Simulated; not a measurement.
Solid ammonia was calculated with LDA (PAW).

Settings: plane-wave cutoff 520 eV, 8×8×8 k mesh, Fermi–Dirac smearing 0.01 eV, scalar-relativistic PAW data made under PBE.

Cell (relaxed at this level):

```cif
data_H12N4
_chemical_formula_sum 'H12 N4'
_space_group_name_H-M_alt 'P213'
_space_group_IT_number 198
_space_group_name_Hall 'P 2ac 2ab 3'
_cell_length_a 4.73090
_cell_length_b 4.73090
_cell_length_c 4.73090
_cell_angle_alpha 90.000
_cell_angle_beta 90.000
_cell_angle_gamma 90.000
loop_
_atom_site_label
_atom_site_type_symbol
_atom_site_symmetry_multiplicity
_atom_site_Wyckoff_symbol
_atom_site_fract_x
_atom_site_fract_y
_atom_site_fract_z
_atom_site_occupancy
H1 H 12 b 0.09290 0.37876 0.27573 1
N1 N 4 a 0.20454 0.20454 0.20454 1
```

Task: What does this level give for the band gap?

Result: 
- band gap = 4.57 eV (direct)

The computed numbers hold no vibrational or temperature effects.

The result took around 2.1 core-minutes (rough).

The program is an electronic-structure code.
